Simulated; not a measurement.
Input for the program: U-CCSD(T)/cc-pVTZ on B2, 2S+1 = 3, a point of a bond scan (R = 6.272 Å).

Input:
```yaml
crystal:
  periodic: [false, false, false]
  atoms:
    - {symbol: B, position_ang: [-0.00000000, -0.00000000, -0.78400271]}
    - {symbol: B, position_ang: [0.00000000, 0.00000000, 5.48801897]}
basis:
  gaussian:
    orbitals: cc-pVTZ
magnetization: {spin_polarized: true, initial_magnetization: 2}
correlation: {method: ccsd_t, electrons: outside_noble_gas}
scf: {omitted_lower_state_checks: [cluster_reference]}
```

The head of its log:

```
WARN dft: RAYON_NUM_THREADS=1 ignored (pool sized by the plan → 1); use --threads N
Functional definition: HF
these checks for a lower state are left out or cut short: cluster_reference
integrals: 0.04 GiB planned
350 factors; integrals over basis functions are off by at most 5.5e-4 eV
mean field: 0.08 GiB planned
mean field evaluation 1: about -1331.1924 eV, gradient 3.3e0 eV
mean field evaluation 2: about -1331.1929 eV, gradient 3.3e0 eV
mean field evaluation 4: about -1331.3382 eV, gradient 2.2e-1 eV
mean field evaluation 8: about -1331.3400 eV, gradient 4.6e-2 eV
mean field evaluation 16: about -1331.3402 eV, gradient 2.7e-2 eV
mean field evaluation 32: about -1331.1924 eV, gradient 3.3e0 eV
mean field evaluation 64: about -1331.0302 eV, gradient 4.3e0 eV
mean field evaluation 96: about -1335.1012 eV, gradient 3.6e-1 eV
mean field evaluation 128: about -1335.1061 eV, gradient 2.4e-2 eV
mean field evaluation 160: about -1335.1050 eV, gradient 2.8e-3 eV
mean field evaluation 192: about -1335.1051 eV, gradient 1.9e-3 eV
mean field evaluation 224: about -1335.1100 eV, gradient 1.4e-1 eV
mean field evaluation 256: about -1335.1054 eV, gradient 3.0e-3 eV
mean field evaluation 288: about -1335.1054 eV, gradient 2.6e-2 eV
mean field evaluation 320: about -1335.1088 eV, gradient 5.6e-2 eV
mean field evaluation 352: about -1331.3184 eV, gradient 1.5e-1 eV
mean field evaluation 384: about -1335.0990 eV, gradient 6.0e-4 eV
mean field -1335.10549984 eV, -49.0642221520 hartree, gradient 1.5e-10 eV, S^2 2.020762; 23 other end points of the search recorded, 0 dependent functions left out
2 core orbitals not correlated
reference -1335.10549984 eV, -49.0642221520 hartree; 4, 2 occupied and 54, 56 virtual orbitals, 350 factors
```

Q: Give the final energy of this run.

A: -49.1963 hartree (reference determinant -49.0642, T1 diagnostic 0.013).
